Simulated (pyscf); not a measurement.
`[OH+]=[SiH2]` + `[H][H]` -> `[SiH3+]` + `[OH2]` (four-centre exchange; singlet surface; O–Si, H–H broken, H–Si, H–O formed). Structures and frequencies: ωB97X-D3(BJ)/def2-SVP in PySCF. Energies in kcal/mol from the separated reactants.

```csv
level,barrier,reaction energy
ωB97X-D3(BJ)/def2-TZVP,17.6,+34.0
PBE/def2-TZVP,13.2,+34.7
PBE0-D3(BJ)/def2-TZVP,13.6,+33.3
M06-2X/def2-TZVP,[?],+35.6
ωB97M-D3(BJ)/def2-TZVP,[?],[?]
HF/def2-TZVP,29.3,+29.9
```

### Question
Some entries are withheld; supply them.

### Answer

- M06-2X/def2-TZVP, barrier: 18.6
- ωB97M-D3(BJ)/def2-TZVP, barrier: 18.1
- ωB97M-D3(BJ)/def2-TZVP, reaction energy: +34.2

On the reactant side the descent ends in a bound adduct, 9.7 kcal/mol under the separated species and 27.3 kcal/mol under the saddle at ωB97X-D3(BJ)/def2-TZVP. On the product side the descent ends in an adduct with a O–Si contact, 61.2 kcal/mol under the separated species and 44.8 kcal/mol under the saddle at ωB97X-D3(BJ)/def2-TZVP. At ωB97X-D3(BJ)/def2-TZVP, PBE, PBE0-D3(BJ), M06-2X, ωB97M-D3(BJ)/def2-TZVP, HF the saddle lies under the separated products, which points to a path from their complex (located at ωB97X-D3(BJ) alone), and parting the products costs more than the saddle. What is counted as broken (O–Si) persists as a longer contact in the product adduct; parting that adduct is a step of its own. This is the saddle that the search found; another between the same sides may lie lower.
